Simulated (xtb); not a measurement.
C2H4Cl (SMILES [CH2-]CCl), charge -1, singlet, at the geometry of the source list. Base run: GFN2-xTB (xtb).

The xtb input:
```
$ xtb mol.xyz --gfn 2 --chrg -1 --json

# file mol.xyz
7

C     -0.52440100     0.29802200     0.00000000
C      0.98142600     0.13821800     0.00000000
Cl    -1.34795400    -1.28958400     0.00000000
H     -0.86938000     0.83203500     0.88524800
H     -0.86938000     0.83203500    -0.88524800
H      1.31484500    -0.40536400     0.88539800
H      1.31484500    -0.40536400    -0.88539800
```

Each row names what was changed in the base input (with any setting that the change needs).

```tsv
change	ΔE vs base (mEh)	HOMO-LUMO gap (eV)	G_solv (kcal/mol)	SCF cycles
base	0.000	3.45	-	13
file = coord	0.000	3.45	-	13
etemp = 1000	0.000	3.45	-	13
gbsa = toluene	[?]	[?]	[?]	13
alpb = dmso	[?]	[?]	[?]	12
etemp = 3000	-0.047	3.46	-	13
etemp = 10000	-14.810	3.86	-	13
```

Q: Complete the blanks.

A: 
- gbsa = toluene, ΔE vs base (mEh): -83.524
- gbsa = toluene, HOMO-LUMO gap (eV): 3.57
- gbsa = toluene, G_solv (kcal/mol): -52.64
- alpb = dmso, ΔE vs base (mEh): -85.400
- alpb = dmso, HOMO-LUMO gap (eV): 3.59
- alpb = dmso, G_solv (kcal/mol): -54.08

ALPB and GBSA are two models with their own fitted parameters for each solvent, which aren't always the measured dielectric constant.
